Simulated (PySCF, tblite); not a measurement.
**3-chlorofuran (C₄H₃ClO): isotopologues and vibrational averages**

How do isotopes change the rotational constants and shieldings of 3-chlorofuran (C₄H₃ClO) (`Clc1ccoc1`)?

Computed with tblite 0.8.0 (tight binding) and PySCF 2.14.0 (DFT, with response routines of our own); each step states its level. Atoms count from 0 throughout.

## 1. The starting structure

9 atoms, charge 0, multiplicity 1; geometry from: force field or distance geometry start.

Bonds of the start (Å): C1–C2 1.33, C1–C5 1.40, C2–C3 1.41, C2–H6 1.12, C3–H7 1.05, C3–O4 1.34, C5–H8 1.11, Cl0–C1 1.80, O4–C5 1.30.

## 2. GFN2-xTB relaxation, lowest of a short conformer search

Job settings and geometry (Å):

```
{"job": {"xc": "GFN2-xTB", "basis": "xTB", "kind": "relax"}, "charge": 0, "multiplicity": 1}
Cl     2.680600     0.353500     0.124200
C      0.913800     0.052600    -0.005300
C     -0.086300     0.931900     0.070500
C     -1.326300     0.271900    -0.077500
O     -1.004800    -1.033600    -0.092900
C      0.279800    -1.197800    -0.092300
H     -0.011900     2.050700     0.126200
H     -2.274500     0.726200    -0.032100
H      0.884000    -2.131300    -0.121500
```

Run with:

```
$ OMP_NUM_THREADS=1 python ens_run.py task.json out
```

This one command runs the whole study; its stages follow in the order run.

The log of the run:

```text
step      E/eV     max force
  0    -508.03749    5.391
  1    -508.45416    1.864
  2    -508.53689    0.757
  3    -508.60167    0.836
  4    -508.62754    0.796
  5    -508.64249    0.464
  6    -508.65219    0.368
  7    -508.66209    0.356
  8    -508.66553    0.205
  9    -508.66713    0.128
 10    -508.66778    0.095
 11    -508.66804    0.048
 12    -508.66814    0.032
 13    -508.66822    0.034
 14    -508.66831    0.035
 15    -508.66838    0.027
 16    -508.66844    0.022
 17    -508.66847    0.015
 18    -508.66849    0.012
 19    -508.66850    0.008
 20    -508.66850    0.004
```

The energy fell by 0.631 eV, and the atoms moved 0.09 Å (root mean square).

## 3. Tight optimisation and Hessian

Job settings and geometry (Å):

```
{"job": {"xc": "PBE0", "basis": "pcSseg-1", "grid": 2, "temperatures": [300, 700], "kind": "geom"}, "charge": 0, "multiplicity": 1}
Cl     2.621095     0.361494     0.108258
C      0.944012     0.048685     0.025342
C     -0.097519     1.012156     0.053093
C     -1.248069     0.292867    -0.036417
O     -0.988468    -1.020253    -0.115760
C      0.343600    -1.172531    -0.078765
H      0.013501     2.073043     0.128036
H     -2.276858     0.592972    -0.052037
H      0.742951    -2.164458    -0.132468
```

The log of the run:

```text
step   0  E = -18753.0345336 eV  max force = 0.57578
step   1  E = -18753.0507536 eV  max force = 0.12368
step   2  E = -18753.0513671 eV  max force = 0.00700
step   3  E = -18753.0513703 eV  max force = 0.00120
step   4  E = -18753.0513703 eV  max force = 0.00120
step   5  E = -18753.0513703 eV  max force = 0.00010
harmonic wavenumbers (cm-1): 255.5 301.2 493.4 622.6 633.5 743.2 796.1 873.0 891.3 962.1 1049.1 1107.7 1235.4 1246.4 1252.2 1421.9 1546.1 1625.1 3281.4 3303.8 3310.9
```

Run time: 5.5 min. Hardware: 1 thread of Intel Xeon 6975P-C, shared host; peak memory 0.56 GiB.

## 4. Displacements along the modes, parent

Job settings and geometry (Å):

```
{"job": {"xc": "PBE0", "basis": "pcSseg-1", "grid": 2, "temperatures": [300, 700], "kind": "vib", "mass_numbers": [35, 12, 12, 12, 16, 12, 1, 1, 1]}, "charge": 0, "multiplicity": 1}
Cl     2.630417     0.359521     0.107097
C      0.943902     0.044593     0.025244
C     -0.097768     1.016981     0.053748
C     -1.246707     0.304193    -0.035652
O     -0.987008    -1.019095    -0.115976
C      0.354623    -1.172997    -0.078322
H      0.010780     2.090030     0.130306
H     -2.290973     0.581933    -0.054294
H      0.736980    -2.181184    -0.132869
```

The log of the run:

```text
mode    cm-1    km/mol   phi_rrr   E(+)/cm-1  E(-)/cm-1
  1    255.51     0.87       0.4      46.14      46.22
  2    301.15     0.60      -4.2      54.12      54.43
  3    493.44     2.37     -61.0      86.66      91.05
  4    622.55    31.37      -0.0     112.21     112.22
  5    633.54     0.17      -0.1     114.15     114.09
  6    743.22    11.78      -0.2     136.17     136.09
  7    796.06    66.88      -0.1     145.64     145.68
  8    872.97     0.25      -0.2     159.37     159.47
  9    891.25    25.54       4.2     160.58     160.27
 10    962.13    30.97     -50.2     171.39     175.01
 11   1049.10    11.73     -42.9     188.08     191.16
 12   1107.73    24.11    -122.2     195.17     203.97
 13   1235.36    19.28    -137.9     217.55     227.48
 14   1246.40    18.12      97.9     228.36     221.32
 15   1252.21    28.30      22.1     226.40     224.81
 16   1421.93    12.07     149.4     261.55     250.81
 17   1546.09     5.99     205.6     285.90     271.10
 18   1625.07    22.65      82.9     295.73     289.77
 19   3281.44     2.23    -934.2     560.31     627.39
 20   3303.84     2.51    1221.1     641.22     553.46
 21   3310.92     3.68    1728.3     662.48     538.39
```

It took 5.7 min on 1 thread of Intel Xeon 6975P-C, shared host; peak memory 0.56 GiB.

## 5. Displacements along the modes, 13C at atom 1

The job, as its differences from that of step 4:

```diff
@@ -1,2 +1,2 @@
-{"job": {"xc": "PBE0", "basis": "pcSseg-1", "grid": 2, "temperatures": [300, 700], "kind": "vib", "mass_numbers": [35, 12, 12, 12, 16, 12, 1, 1, 1]}, "charge": 0, "multiplicity": 1}
+{"job": {"xc": "PBE0", "basis": "pcSseg-1", "grid": 2, "temperatures": [300, 700], "kind": "vib", "mass_numbers": [35, 13, 12, 12, 16, 12, 1, 1, 1]}, "charge": 0, "multiplicity": 1}
 Cl     2.630417     0.359521     0.107097
```

The log of the run:

```text
mode    cm-1    km/mol   phi_rrr   E(+)/cm-1  E(-)/cm-1
  1    251.80     0.87      -0.4      45.54      45.47
  2    298.56     0.59       4.1      53.96      53.65
  3    493.43     2.37      61.0      91.05      86.66
  4    614.62    23.45      -0.0     110.84     110.83
  5    630.62     6.31      -0.2     113.61     113.56
  6    742.98    10.64      -0.2     136.14     136.06
  7    793.94    69.69       0.1     145.36     145.33
  8    872.89     0.23      -0.2     159.36     159.46
  9    889.74    25.59      -3.5     160.03     160.28
 10    954.10    32.00     -50.2     169.95     173.56
 11   1047.51    11.43     -34.2     188.11     190.57
 12   1106.74    25.48     123.7     203.83     194.92
 13   1217.37    30.84    -115.2     215.13     223.43
 14   1240.67    11.87      91.3     227.05     220.48
 15   1249.69    20.67       4.7     225.29     224.96
 16   1405.29     8.50    -106.7     249.31     256.99
 17   1538.23     4.95     179.0     283.48     270.60
 18   1607.10    21.86     -49.2     287.73     291.28
 19   3281.43     2.24    -936.2     560.24     627.47
 20   3303.82     2.52    1215.3     641.00     553.66
 21   3310.86     3.65    1724.3     662.30     538.51
```

Wall time 5.8 min (1 thread of Intel Xeon 6975P-C, shared host); peak memory 0.56 GiB.

## 6. Vibrational averages by isotopologue

Job settings and geometry (Å):

```
{"job": {"xc": "PBE0", "basis": "pcSseg-1", "grid": 2, "temperatures": [300, 700], "kind": "iso"}, "charge": 0, "multiplicity": 1}
Cl     2.630417     0.359521     0.107097
C      0.943902     0.044593     0.025244
C     -0.097768     1.016981     0.053748
C     -1.246707     0.304193    -0.035652
O     -0.987008    -1.019095    -0.115976
C      0.354623    -1.172997    -0.078322
H      0.010780     2.090030     0.130306
H     -2.290973     0.581933    -0.054294
H      0.736980    -2.181184    -0.132869
```

The log of the run:

```text
parent
  Be/MHz 9407.372 2035.532 1673.439
  B0/MHz 9334.068 2026.906 1664.766
  ZPE/cm-1 13476.0
  <sigma>(0 K)/ppm 812.386 54.607 64.296 34.040 20.736 37.661 24.513 23.636 23.588
13C at atom 1
  Be/MHz 9407.352 2035.123 1673.163
  B0/MHz 9334.427 2026.626 1664.593
  ZPE/cm-1 13425.7
  <sigma>(0 K)/ppm 812.571 54.637 64.313 34.035 20.739 37.689 24.514 23.636 23.589
```

Rotational constants (MHz) at equilibrium and in the ground state:

```tsv
isotopologue	Be	B0	zero-point change (cm⁻¹)
parent	9407.4, 2035.5, 1673.4	9334.1, 2026.9, 1664.8	0.0
13C at atom 1	9407.4, 2035.1, 1673.2	9334.4, 2026.6, 1664.6	-50.2
```

Shieldings of the first species (ppm): at equilibrium, the vibrational parts at 0 K, and the averages:

```tsv
atom	equilibrium	anharmonic	harmonic	0 K	300 K	700 K
Cl0	826.35	-4.03	-9.93	812.39	809.82	800.78
C1	58.07	-1.26	-2.20	54.61	54.37	52.94
C2	67.95	-1.09	-2.57	64.30	64.09	62.93
C3	38.26	-1.54	-2.69	34.04	33.89	32.73
O4	32.15	-3.33	-8.09	20.74	20.32	17.09
C5	41.70	-1.42	-2.62	37.66	37.40	36.09
H6	24.91	-0.09	-0.30	24.51	24.51	24.45
H7	24.09	-0.10	-0.36	23.64	23.63	23.56
H8	24.04	-0.11	-0.34	23.59	23.58	23.52
```

Isotope effects on the shieldings at 0 K (ppb; positive means more shielded):

```tsv
atom	13C at atom 1
Cl0	185
C1	30
C2	17
C3	-5
O4	3
C5	28
H6	1
H7	0
H8	1
```

## 7. Results

| quantity | value |
| --- | --- |
| point group | Cs |
| B0 of the first species | 9334.1, 2026.9, 1664.8 MHz |
| zero-point energy | 13476 cm⁻¹ |
| zero-point change of σ(Cl0) | -13.97 ppm |

**Reading.** Zero-point motion changes the shielding of Cl0 most, by -13.97 ppm. The largest secondary isotope effect is 185 ppb on Cl0, 1 bond from the change (13C at atom 1).
